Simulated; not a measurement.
**Ligand exchange: MgH(CH3) + C3H7N → Mg(CH3)(NH2) + C3H6**

Species: MgH(CH3), singlet; C3H7N (allylamine) `C=CCN`, singlet; Mg(CH3)(NH2), singlet; C3H6 (propene) `C=CC`, singlet. The partners trade H for NH2: Mg–H and C–NH2 bonds give way to Mg–NH2 and C–H.

Shapes, held fixed at every level: PBE0-D4/def2-TZVP. Flexible molecules stand in one conformer, not always the lowest. Programs: an electronic-structure code. Electronic energies: no zero-point or thermal term.

```json
{"level": "HF/def2-SVP", "kind": "Hartree–Fock", "ΔE (kJ/mol)": "-129.2", "less CCSD(T)/def2-TZVPP": "+11.2"}
{"level": "HF/def2-TZVPP", "kind": "Hartree–Fock", "ΔE (kJ/mol)": "-133.0", "less CCSD(T)/def2-TZVPP": "+7.4"}
{"level": "PBE-D4/def2-TZVPP", "kind": "GGA", "ΔE (kJ/mol)": "-135.1", "less CCSD(T)/def2-TZVPP": "+5.3"}
{"level": "BHLYP-D4/def2-TZVPP", "kind": "global hybrid", "ΔE (kJ/mol)": "-138.5", "less CCSD(T)/def2-TZVPP": "+1.9"}
{"level": "CCSD(T)/def2-SVP", "kind": "coupled cluster or CI", "ΔE (kJ/mol)": "-131.8", "less CCSD(T)/def2-TZVPP": "+8.6"}
{"level": "CCSD/def2-SVP", "kind": "coupled cluster or CI", "ΔE (kJ/mol)": "-132.2", "less CCSD(T)/def2-TZVPP": "+8.2"}
{"level": "CCSD/def2-TZVPP", "kind": "coupled cluster or CI", "ΔE (kJ/mol)": "-140.6", "less CCSD(T)/def2-TZVPP": "-0.2"}
{"level": "CCSD(T)/def2-TZVPP", "kind": "coupled cluster or CI", "ΔE (kJ/mol)": "-140.4", "less CCSD(T)/def2-TZVPP": "0.0"}
```

The highest level, CCSD(T)/def2-TZVPP, gives ΔE = -140.4 kJ/mol; the levels span -140.6 to -129.2. The column of differences is taken from that level and isn't an error. No measured value is set beside it here. Correlated rows may include outer-core shells of Mg, which these sets cover unevenly.

Timing: 19 timed runs behind this (inputs of 6 to 11 atoms) needed 0.3 to 86 s of wall time each (median 2.3 s), on 2 to 4 threads of Arm Neoverse V1 (where recorded). For example: CCSD(T)/def2-SVP single point (4 runs), 0.3 to 2.7 s each; PBE0-D4/def2-TZVP vibrational analysis (3 runs), 11 to 86 s each. This isn't a like-for-like benchmark. Some hosts were shared with other jobs. The program was a development build.
